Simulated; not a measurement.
Input file for the program: U-r2SCAN/cc-pVTZ on O2, 2S+1 = 3, a point of a bond scan (R = 2.107 Å).

Input:
```yaml
crystal:
  periodic: [false, false, false]
  atoms:
    - {symbol: O, position_ang: [-0.00000000, -0.00000000, -0.60212117]}
    - {symbol: O, position_ang: [0.00000000, 0.00000000, 1.50530293]}
basis:
  gaussian:
    orbitals: cc-pVTZ
hamiltonian:
  xc: {name: r2SCAN}
magnetization: {spin_polarized: true, initial_magnetization: 2}
```

The log:

```
Functional definition: r2SCAN
[...]
integrals: 0.01 GiB planned
334 factors; their error is unknown
mean field: 0.12 GiB planned
mean field evaluation 1: about -4083.5786 eV, gradient 7.8e0 eV
mean field evaluation 2: about -4083.6725 eV, gradient 5.6e0 eV
mean field evaluation 4: about -4083.7661 eV, gradient 2.5e-1 eV
mean field evaluation 8: about -4083.7580 eV, gradient 1.5e-2 eV
mean field evaluation 16: about -4083.7580 eV, gradient 9.6e-5 eV
mean field evaluation 32: about -4084.6551 eV, gradient 4.0e-4 eV
mean field evaluation 64: about -4083.8613 eV, gradient 1.2e0 eV
mean field evaluation 96: about -3978.6667 eV, gradient 1.4e2 eV
mean field evaluation 128: about -4083.8364 eV, gradient 7.3e-2 eV
mean field evaluation 160: about -4083.8364 eV, gradient 3.0e-6 eV
mean field evaluation 192: about -4084.6436 eV, gradient 3.1e-1 eV
mean field evaluation 224: about -4084.4309 eV, gradient 1.4e-1 eV
mean field evaluation 256: about -4083.6502 eV, gradient 6.6e0 eV
mean field evaluation 288: about -4082.9750 eV, gradient 1.2e0 eV
mean field evaluation 320: about -4084.3241 eV, gradient 5.6e0 eV
mean field evaluation 352: about -4084.4088 eV, gradient 1.8e0 eV
mean field -4084.65506969 eV, -150.1083051323 hartree, gradient 7.5e-7 eV, S^2 2.670926; 30 other end points of the search recorded, 0 dependent functions left out
reference -4084.65507266 eV, -150.1083052415 hartree; 9, 7 occupied and 51, 53 virtual orbitals, 334 factors
Total energy: -4084.65507266 eV, -150.1083052415 hartree
```

Self-consistency was reached. Its determinant has ⟨S²⟩ = 2.67, a mixture of spin states.

Cost: very roughly 30 core-seconds.
